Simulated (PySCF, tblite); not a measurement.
# C₄H₆: protonation

Wanted: protonation for C₄H₆ (`CC#CC`).

Computed with tblite 0.8.0 and PySCF 2.14.0 and routines of our own; the level stands in each step. Atoms count from 0.

## 1. The starting structure

10 atoms, charge 0, multiplicity 1; geometry from: start built from the parent or by distance geometry.

## 2. Geometry optimisation with GFN2-xTB

The job: settings as JSON, then the geometry in Å.

```
{"job": {"kind": "relax", "xc": "GFN2-xTB", "basis": "xTB"}, "charge": 0, "multiplicity": 1}
C      2.077000    -0.104200     0.023900
C      0.576300    -0.027100     0.158400
C     -0.592800     0.006600     0.320200
C     -2.067700     0.102100     0.469500
H      2.450400     0.951000     0.061400
H      2.331300    -0.586100    -0.935900
H      2.527300    -0.714200     0.831700
H     -2.592500    -0.318400    -0.386400
H     -2.300100     1.140600     0.613100
H     -2.391500    -0.440900     1.427900
```

Started as:

```sh
$ OMP_NUM_THREADS=1 python redox_run.py task.json out
```

This one command runs all jobs of the session in turn.

The program printed:

```text
step      E/eV     max force
  0    -314.29212    3.758
  1    -314.13510    7.693
  2    -314.44077    0.853
  3    -314.46434    0.407
  4    -314.48201    0.506
  5    -314.48649    0.182
  6    -314.48931    0.147
  7    -314.49235    0.250
  8    -314.49353    0.158
  9    -314.49406    0.065
 10    -314.49446    0.090
 11    -314.49487    0.114
 12    -314.49512    0.069
 13    -314.49524    0.032
 14    -314.49533    0.039
 15    -314.49546    0.067
 16    -314.49562    0.076
 17    -314.49581    0.052
 18    -314.49596    0.041
 19    -314.49609    0.041
 20    -314.49623    0.058
 21    -314.49637    0.047
 22    -314.49645    0.019
 23    -314.49647    0.011
 24    -314.49648    0.011
 25    -314.49649    0.011
 26    -314.49652    0.015
 27    -314.49655    0.016
 28    -314.49656    0.010
 29    -314.49657    0.005
```

The steps of the relaxation: (the energy doesn't fall at every step)

| step | energy from step 0 (eV) | largest force (eV/Å) |
| --- | --- | --- |
| 0 | 0.0000 | 3.7581 |
| 1 | 0.1570 | 7.6928 |
| 2 | -0.1486 | 0.8526 |
| 3 | -0.1722 | 0.4069 |
| 4 | -0.1899 | 0.5058 |
| 5 | -0.1944 | 0.1822 |
| 6 | -0.1972 | 0.1472 |
| 7 | -0.2002 | 0.2497 |
| 8 | -0.2014 | 0.1580 |
| 9 | -0.2019 | 0.0655 |
| 10 | -0.2023 | 0.0899 |
| 11 | -0.2027 | 0.1138 |
| 12 | -0.2030 | 0.0691 |
| 13 | -0.2031 | 0.0324 |
| 14 | -0.2032 | 0.0385 |
| 15 | -0.2033 | 0.0668 |
| 16 | -0.2035 | 0.0760 |
| 17 | -0.2037 | 0.0521 |
| 18 | -0.2038 | 0.0413 |
| 19 | -0.2040 | 0.0413 |
| 20 | -0.2041 | 0.0577 |
| 21 | -0.2043 | 0.0466 |
| 22 | -0.2043 | 0.0190 |
| 23 | -0.2043 | 0.0112 |
| 24 | -0.2044 | 0.0108 |
| 25 | -0.2044 | 0.0109 |
| 26 | -0.2044 | 0.0146 |
| 27 | -0.2044 | 0.0157 |
| 28 | -0.2044 | 0.0103 |
| 29 | -0.2045 | 0.0051 |

Distances of close pairs at the start and the end, largest changes first:

| bond | before (Å) | after (Å) | change (Å) |
| --- | --- | --- | --- |
| C0–C1 | 1.509 | 1.448 | -0.060 |
| C3–H9 | 1.148 | 1.090 | -0.058 |
| C2–C3 | 1.486 | 1.448 | -0.037 |
| C0–H4 | 1.120 | 1.090 | -0.030 |
| C0–H6 | 1.108 | 1.090 | -0.018 |
| C1–C2 | 1.181 | 1.198 | +0.017 |
| C3–H8 | 1.074 | 1.090 | +0.016 |
| C0–H5 | 1.104 | 1.090 | -0.014 |

The next job starts from the end point, and lists it.

## 3. Harmonic vibrations with GFN2-xTB

The job: settings as JSON, then the geometry in Å.

```
{"job": {"kind": "ir", "xc": "GFN2-xTB", "basis": "xTB"}, "charge": 0, "multiplicity": 1}
C      2.033029    -0.101378     0.024858
C      0.596022    -0.029661     0.189939
C     -0.592532     0.030731     0.326825
C     -2.029497     0.103501     0.491874
H      2.463413     0.899910     0.049472
H      2.276803    -0.566565    -0.930271
H      2.472508    -0.694221     0.827069
H     -2.528252    -0.324580    -0.377769
H     -2.341782     1.142156     0.601197
H     -2.331945    -0.450584     1.380516
```

The program printed:

```text
mode    cm-1     km/mol
  1      -7.4      0.00
  2     218.7      4.27
  3     218.9      4.27
  4     302.4      0.00
  5     302.5      0.00
  6     772.5      0.00
  7    1002.2      0.00
  8    1002.3      0.00
  9    1055.1     15.39
 10    1055.2     15.37
 11    1218.8     39.97
 12    1390.1      0.00
 13    1395.8      3.34
 14    1461.5      0.41
 15    1461.5      0.50
 16    1462.4      7.71
 17    1462.4      7.81
 18    2428.9      0.00
 19    2996.9      0.47
 20    2997.4      1.84
 21    2998.3     59.73
 22    2998.8     60.09
 23    3006.3     67.98
 24    3007.5      0.87
ZPE 216.666  H(298)-E 234.717  G(298)-E 146.634 kJ/mol  S 295.43 J/(mol K)
```

Which atoms move in the most intense modes:

| cm⁻¹ | km/mol | atoms |
| --- | --- | --- |
| 1055 | 15.4 | H7 21 %, H5 21 %, C3 10 %, C0 10 % |
| 1055 | 15.4 | H9 17 %, H6 17 %, H4 16 %, H8 16 % |
| 1219 | 40.0 | C1 27 %, C2 27 %, C3 13 %, C0 13 % |
| 1462 | 7.8 | H8 25 %, H7 22 %, H5 21 %, H4 12 % |
| 1462 | 7.7 | H6 27 %, H9 21 %, H8 17 %, H5 14 % |
| 2998 | 59.7 | H8 32 %, H4 30 %, H5 11 %, H9 10 % |
| 2999 | 60.1 | H6 29 %, H5 25 %, H9 21 %, H7 15 % |
| 3006 | 68.0 | H9 21 %, H8 20 %, H7 18 %, H5 15 % |

## 4. Geometry optimisation at PBE0-D3(BJ)/def2-SVP

The job, as its differences from that of step 3:

```diff
@@ -1,2 +1,2 @@
-{"job": {"kind": "ir", "xc": "GFN2-xTB", "basis": "xTB"}, "charge": 0, "multiplicity": 1}
+{"job": {"xc": "PBE0", "basis": "def2-SVP", "d3": "d3bj", "grid": 1, "kind": "geom"}, "charge": 0, "multiplicity": 1}
 C      2.033029    -0.101378     0.024858
```

The program printed:

```text
step   0  E = -155.67112482  max force = 0.023166
step   1  E = -155.67246143  max force = 0.001745
step   2  E = -155.67247127  max force = 0.000050
optimisation converged
```

It took 10 s on 1 thread of Arm Neoverse N1, shared host.

Along the way:

| step | energy from step 0 (eV) | largest force component (eV/Å) |
| --- | --- | --- |
| 0 | 0.0000 | 1.1912 |
| 1 | -0.0364 | 0.0897 |
| 2 | -0.0366 | 0.0026 |

Close pairs (by a distance rule), those that changed most:

| bond | before (Å) | after (Å) | change (Å) |
| --- | --- | --- | --- |
| C1–C2 | 1.198 | 1.212 | +0.014 |
| C0–H5 | 1.090 | 1.102 | +0.012 |
| C0–H6 | 1.090 | 1.102 | +0.012 |
| C3–H9 | 1.090 | 1.102 | +0.012 |
| C3–H8 | 1.090 | 1.102 | +0.012 |
| C3–H7 | 1.090 | 1.102 | +0.011 |
| C0–H4 | 1.090 | 1.102 | +0.011 |
| C2–C3 | 1.448 | 1.455 | +0.006 |

The next job starts from the end point, and lists it.

| at the end point | value |
| --- | --- |
| point group (found at 0.08 Å tolerance) | D3h |
| rotational constants (GHz, main isotopes) | 79.315, 3.357, 3.357 |
| dipole moment (D) | 0.00 |

## 5. Harmonic vibrations (C₄H₆): PBE0-D3(BJ)/def2-SVP

The job: settings as JSON, then the geometry in Å.

```
{"job": {"xc": "PBE0", "basis": "def2-SVP", "d3": "d3bj", "grid": 2, "kind": "hessian"}, "charge": 0, "multiplicity": 1}
C      2.046619    -0.101710     0.025287
C      0.603147    -0.029191     0.189900
C     -0.599675     0.031319     0.327016
C     -2.043193     0.103752     0.491626
H      2.502600     0.900796     0.048576
H      2.316351    -0.568238    -0.935485
H      2.510905    -0.697659     0.827015
H     -2.566700    -0.323246    -0.378482
H     -2.380607     1.146227     0.605141
H     -2.372003    -0.451956     1.384131
```

The program printed:

```text
coarse grid: 8064 points
cycle   1  E = -155.6203204310  dE =  2.812e-01  |g| = 3.068e-01  |ddm| = 3.290e+00
cycle   2  E = -155.6291366509  dE = -8.816e-03  |g| = 2.518e-01  |ddm| = 6.209e-01
cycle   3  E = -155.6478391612  dE = -1.870e-02  |g| = 2.002e-02  |ddm| = 2.962e-01
cycle   4  E = -155.6479469891  dE = -1.078e-04  |g| = 3.234e-03  |ddm| = 2.491e-02
cycle   5  E = -155.6479494911  dE = -2.502e-06  |g| = 7.128e-04  |ddm| = 8.167e-03
final grid: 77064 points
cycle   6  E = -155.6724671073  dE = -1.340e-05  |g| = 5.896e-03  |ddm| = 1.911e-02
cycle   7  E = -155.6724648266  dE =  2.281e-06  |g| = 6.705e-03  |ddm| = 1.121e-02
cycle   8  E = -155.6724755923  dE = -1.077e-05  |g| = 1.895e-03  |ddm| = 6.635e-03
cycle   9  E = -155.6724765070  dE = -9.147e-07  |g| = 1.071e-04  |ddm| = 1.635e-03
cycle  10  E = -155.6724765096  dE = -2.640e-09  |g| = 4.489e-05  |ddm| = 1.438e-04
cycle  11  E = -155.6724765102  dE = -5.544e-10  |g| = 2.154e-06  |ddm| = 4.750e-05
cycle  12  E = -155.6724765102  dE = -1.563e-12  |g| = 3.192e-07  |ddm| = 5.661e-06
converged SCF energy = -155.6724765102

mode    cm-1
  1      27.9
  2     206.2
  3     206.3
  4     412.7
  5     412.7
  6     748.3
  7    1024.4
  8    1024.4
  9    1040.6
 10    1040.6
 11    1200.3
 12    1389.2
 13    1397.6
 14    1445.8
 15    1445.8
 16    1446.4
 17    1446.4
 18    2395.0
 19    3047.6
 20    3048.3
 21    3138.3
 22    3138.4
 23    3139.2
 24    3139.3
ZPE 221.080  H(298)-E 238.504  G(298)-E 152.925 kJ/mol  S 287.03 J/(mol K)
```

Wall time 2.3 min (1 thread of Arm Neoverse N1, shared host); peak memory 1.3 GiB.

Zero-point energy 221.08 kJ/mol (xTB gave 216.67).

## 6. Single point (C4H6): wB97X-D3(BJ)/def2-TZVP

Geometry: PBE0-D3(BJ)/def2-SVP.

The job, as its differences from that of step 5:

```diff
@@ -1,2 +1,2 @@
-{"job": {"xc": "PBE0", "basis": "def2-SVP", "d3": "d3bj", "grid": 2, "kind": "hessian"}, "charge": 0, "multiplicity": 1}
+{"job": {"kind": "sp", "xc": "wB97X", "basis": "def2-TZVP", "d3": "d3bj", "grid": 2}, "charge": 0, "multiplicity": 1}
 C      2.046619    -0.101710     0.025287
```

The program printed:

```text
coarse grid: 8064 points
cycle   1  E = -156.1057902056  dE =  4.450e-01  |g| = 2.575e-01  |ddm| = 2.351e+00
cycle   2  E = -156.1213786785  dE = -1.559e-02  |g| = 1.290e-01  |ddm| = 7.582e-01
cycle   3  E = -156.1253774668  dE = -3.999e-03  |g| = 2.934e-02  |ddm| = 1.363e-01
cycle   4  E = -156.1256232021  dE = -2.457e-04  |g| = 5.606e-03  |ddm| = 5.003e-02
cycle   5  E = -156.1256318947  dE = -8.693e-06  |g| = 1.712e-03  |ddm| = 1.377e-02
final grid: 77064 points
cycle   6  E = -156.1131653555  dE = -2.877e-05  |g| = 1.549e-03  |ddm| = 1.047e-01
cycle   7  E = -156.1131658319  dE = -4.764e-07  |g| = 6.518e-04  |ddm| = 8.102e-03
cycle   8  E = -156.1131659142  dE = -8.228e-08  |g| = 2.315e-04  |ddm| = 1.268e-03
cycle   9  E = -156.1131659278  dE = -1.359e-08  |g| = 4.066e-05  |ddm| = 4.802e-04
cycle  10  E = -156.1131659281  dE = -3.491e-10  |g| = 2.362e-05  |ddm| = 6.642e-05
converged SCF energy = -156.1131659281
```

It took 8.4 s on 1 thread of Arm Neoverse N1, shared host; peak memory 0.58 GiB.

## 7. Geometry optimisation with GFN2-xTB

This step treats C₄H₇+, `C[C+]=CC`.

The job: settings as JSON, then the geometry in Å.

```
{"job": {"kind": "relax", "xc": "GFN2-xTB", "basis": "xTB"}, "charge": 1, "multiplicity": 1}
C      2.062900    -0.107800     0.020000
C      0.592400    -0.020500     0.166900
C     -0.582200     0.023700     0.330200
C     -2.045700     0.118400     0.471000
H      2.499400     0.897000     0.059900
H      2.305400    -0.570000    -0.944300
H      2.511300    -0.691800     0.816000
H     -2.555300    -0.314200    -0.373500
H     -2.371600     1.139400     0.603900
H     -2.381400    -0.454600     1.389400
H      0.500200     0.505900    -0.724600
```

The program printed:

```text
step      E/eV     max force
  0    -314.63213    8.434
  1    -314.14904   11.275
  2    -315.03100    2.419
  3    -315.10261    1.300
  4    -315.15478    1.283
  5    -315.27040    1.361
  6    -315.29326    0.551
  7    -315.31270    0.503
  8    -315.36576    1.066
  9    -315.39664    0.828
 10    -315.42367    0.411
 11    -315.43661    0.374
 12    -315.45025    0.383
 13    -315.46363    0.368
 14    -315.47765    0.347
 15    -315.49008    0.305
 16    -315.50293    0.493
 17    -315.51663    0.602
 18    -315.53356    0.589
 19    -315.55499    0.459
 20    -315.57639    0.416
 21    -315.59148    0.293
 22    -315.60184    0.408
 23    -315.60736    0.287
 24    -315.61034    0.140
 25    -315.61220    0.197
 26    -315.61432    0.276
 27    -315.61727    0.215
 28    -315.61914    0.114
 29    -315.62054    0.113
 30    -315.62137    0.093
 31    -315.62179    0.065
 32    -315.62199    0.043
 33    -315.62213    0.039
 34    -315.62222    0.033
 35    -315.62224    0.011
 36    -315.62225    0.007
```

Step by step: (not every step is listed) (the energy doesn't fall at every step)

| step | energy from step 0 (eV) | largest force (eV/Å) |
| --- | --- | --- |
| 0 | 0.0000 | 8.4337 |
| 1 | 0.4831 | 11.2746 |
| 2 | -0.3989 | 2.4185 |
| 3 | -0.4705 | 1.3000 |
| 4 | -0.5226 | 1.2833 |
| 5 | -0.6383 | 1.3609 |
| 6 | -0.6611 | 0.5506 |
| 7 | -0.6806 | 0.5025 |
| 8 | -0.7336 | 1.0662 |
| 10 | -0.7915 | 0.4105 |
| 12 | -0.8181 | 0.3833 |
| 14 | -0.8455 | 0.3468 |
| 16 | -0.8708 | 0.4927 |
| 18 | -0.9014 | 0.5893 |
| 20 | -0.9443 | 0.4161 |
| 22 | -0.9697 | 0.4082 |
| 24 | -0.9782 | 0.1399 |
| 26 | -0.9822 | 0.2762 |
| 28 | -0.9870 | 0.1137 |
| 30 | -0.9892 | 0.0927 |
| 31 | -0.9897 | 0.0652 |
| 32 | -0.9899 | 0.0425 |
| 33 | -0.9900 | 0.0387 |
| 34 | -0.9901 | 0.0325 |
| 35 | -0.9901 | 0.0112 |
| 36 | -0.9901 | 0.0075 |

Close pairs (by a distance rule), those that changed most:

| bond | before (Å) | after (Å) | change (Å) |
| --- | --- | --- | --- |
| C2–C3 | 1.473 | 1.390 | -0.083 |
| C1–C2 | 1.187 | 1.265 | +0.078 |
| C1–H10 | 1.039 | 1.097 | +0.058 |
| C3–H9 | 1.133 | 1.103 | -0.030 |
| C3–H7 | 1.077 | 1.094 | +0.017 |
| C3–H8 | 1.080 | 1.094 | +0.014 |
| C0–C1 | 1.480 | 1.494 | +0.013 |
| C0–H5 | 1.096 | 1.089 | -0.008 |

The end geometry stands in the next job.

## 8. Vibrational analysis with GFN2-xTB

The job: settings as JSON, then the geometry in Å.

```
{"job": {"kind": "ir", "xc": "GFN2-xTB", "basis": "xTB"}, "charge": 1, "multiplicity": 1}
C      1.916467    -0.138222     0.097556
C      0.563558     0.300149    -0.359527
C     -0.615046     0.175151     0.082714
C     -1.922249     0.061858     0.542385
H      2.535207     0.740904     0.271201
H      2.387352    -0.730889    -0.684680
H      1.845444    -0.722798     1.009461
H     -2.569796    -0.489221    -0.146385
H     -2.353908     1.019430     0.846901
H     -1.859865    -0.557405     1.453594
H      0.608280     0.866362    -1.298147
```

The program printed:

```text
mode    cm-1     km/mol
  1      83.8     26.91
  2     133.1      0.14
  3     144.5      9.06
  4     307.1     20.95
  5     449.8     25.61
  6     623.9     86.99
  7     739.6     24.03
  8     878.8     27.75
  9     919.2     41.88
 10     987.1      0.01
 11    1014.4     19.40
 12    1075.8     25.90
 13    1161.3     17.07
 14    1254.6    219.19
 15    1268.9     53.24
 16    1359.1     24.40
 17    1375.1     39.87
 18    1414.3     24.95
 19    1430.4     20.01
 20    1999.5    395.88
 21    2856.7    112.46
 22    2864.4     85.63
 23    2962.9     49.11
 24    2974.5     19.26
 25    3026.2      3.09
 26    3037.3      8.51
 27    3075.0      0.39
ZPE 235.766  H(298)-E 254.344  G(298)-E 161.647 kJ/mol  S 310.91 J/(mol K)
```

The strongest bands and the atoms that carry them (share of the mass-weighted mode):

| cm⁻¹ | km/mol | atoms |
| --- | --- | --- |
| 624 | 87.0 | H10 60 %, C1 26 % |
| 919 | 41.9 | H10 58 %, H6 10 % |
| 1255 | 219.2 | H7 42 %, H9 24 %, C3 16 %, H8 16 % |
| 1269 | 53.2 | H9 41 %, H8 40 %, H7 13 % |
| 2000 | 395.9 | C2 61 %, C1 34 % |
| 2857 | 112.5 | H9 88 % |
| 2864 | 85.6 | H10 90 % |
| 2963 | 49.1 | H7 77 %, H8 16 % |

(Part 1 of 2 ends here.)
